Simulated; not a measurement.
## 1T (CdI2-type) PbI2

Level of theory: r²SCAN-D4 (PAW).

Cell: relaxed at this level.

```json
{
  "interlayer_binding_energy": "8.7 meV/Å²",
  "layer_repeat_distance": "7.125 Å",
  "gap_between_the_layers": "3.385 Å"
}
```

Spin–orbit coupling is not included; it can shift volumes and moduli of such heavy elements.

Static lattice: no zero-point or thermal effects.

The result took about 6 core-minutes (a rough figure).
